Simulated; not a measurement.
Born–Oppenheimer molecular dynamics of BH₃O (5 atoms, charge 0, multiplicity 1). It starts at the highest image of a converged band. Of that band: Neighbouring images differ by up to 3.9 eV, so the band resolves the path poorly. A vibrational analysis at the climbing image gives one clearly imaginary mode, 1363i cm⁻¹: a first-order saddle point.

Level of theory: RKS revPBE/def2-TZVP.

| Quantity | Value |
| --- | --- |
| ensemble | NVE (velocity Verlet) |
| time step | 0.5 fs |
| steps asked | 200 |
| starting velocities drawn for | 100 K |
| seed | 10253 |

Frames 0.5 fs apart, positions in Å.

Velocities at 50 fs (Å/ps):

```
B -5.38 2.31 -18.22
H 26.65 -16.62 94.23
H -2.49 -17.60 98.66
O -0.22 0.02 -0.17
H 36.99 9.09 5.24
```

```xyz
5
Properties=species:S:1:pos:R:3 time_fs=50 energy_less_start_eV=-1.284 T=3411
B 0.103 0.175 -1.294
H 1.374 -0.802 4.409
H 0.878 -0.612 3.875
O -0.995 -0.249 -0.723
H -1.143 -0.472 0.210
5
Properties=species:S:1:pos:R:3 time_fs=50.5 energy_less_start_eV=-1.282 T=3407
B 0.100 0.176 -1.303
H 1.387 -0.810 4.456
H 0.877 -0.621 3.924
O -0.995 -0.249 -0.723
H -1.124 -0.468 0.213
5
Properties=species:S:1:pos:R:3 time_fs=51 energy_less_start_eV=-1.280 T=3401
B 0.097 0.177 -1.312
H 1.400 -0.818 4.502
H 0.876 -0.630 3.974
O -0.996 -0.249 -0.723
H -1.106 -0.463 0.216
5
Properties=species:S:1:pos:R:3 time_fs=51.5 energy_less_start_eV=-1.278 T=3397
B 0.095 0.178 -1.321
H 1.411 -0.826 4.547
H 0.877 -0.639 4.025
O -0.996 -0.249 -0.723
H -1.087 -0.459 0.220
5
Properties=species:S:1:pos:R:3 time_fs=52 energy_less_start_eV=-1.279 T=3398
B 0.092 0.179 -1.330
H 1.422 -0.833 4.591
H 0.878 -0.649 4.078
O -0.996 -0.249 -0.723
H -1.068 -0.455 0.224
5
Properties=species:S:1:pos:R:3 time_fs=52.5 energy_less_start_eV=-1.281 T=3403
B 0.089 0.180 -1.339
H 1.431 -0.840 4.634
H 0.881 -0.659 4.131
O -0.996 -0.249 -0.724
H -1.049 -0.450 0.228
5
Properties=species:S:1:pos:R:3 time_fs=53 energy_less_start_eV=-1.283 T=3409
B 0.086 0.181 -1.348
H 1.439 -0.847 4.676
H 0.885 -0.670 4.186
O -0.996 -0.249 -0.724
H -1.031 -0.446 0.232
5
Properties=species:S:1:pos:R:3 time_fs=53.5 energy_less_start_eV=-1.284 T=3412
B 0.083 0.182 -1.357
H 1.447 -0.853 4.718
H 0.890 -0.680 4.240
O -0.996 -0.249 -0.724
H -1.012 -0.441 0.236
5
Properties=species:S:1:pos:R:3 time_fs=54 energy_less_start_eV=-1.283 T=3408
B 0.080 0.183 -1.366
H 1.454 -0.859 4.759
H 0.895 -0.691 4.296
O -0.996 -0.249 -0.724
H -0.993 -0.437 0.240
5
Properties=species:S:1:pos:R:3 time_fs=54.5 energy_less_start_eV=-1.279 T=3399
B 0.077 0.184 -1.375
H 1.461 -0.865 4.800
H 0.899 -0.702 4.351
O -0.996 -0.249 -0.725
H -0.974 -0.432 0.242
5
Properties=species:S:1:pos:R:3 time_fs=55 energy_less_start_eV=-1.275 T=3388
B 0.074 0.185 -1.383
H 1.469 -0.872 4.842
H 0.903 -0.713 4.405
O -0.996 -0.249 -0.725
H -0.955 -0.427 0.244
5
Properties=species:S:1:pos:R:3 time_fs=55.5 energy_less_start_eV=-1.272 T=3381
B 0.071 0.186 -1.392
H 1.478 -0.879 4.885
H 0.906 -0.723 4.459
O -0.995 -0.248 -0.725
H -0.936 -0.422 0.245
```

Of the whole run (100 fs, mean temperature of the second half 3371 K): The conserved energy stayed within 0.11 meV per atom of its start (net change 0.0076 meV per atom), so the integration is sound. The kinetic energy rose, since the run started high on the potential surface and went downhill. It ends in pieces (BHO + H2), so much of that is their flight and rotation, not heat. A run of 0.1 ps of so small a system gives no equilibrium averages. The orbitals stay closed-shell, which can raise the energy where a bond breaks towards radicals; this wasn't checked here.

Time of the run: 3 min on 1 thread of Arm Neoverse V1, with other jobs on the host, peak memory 0.11 GiB.
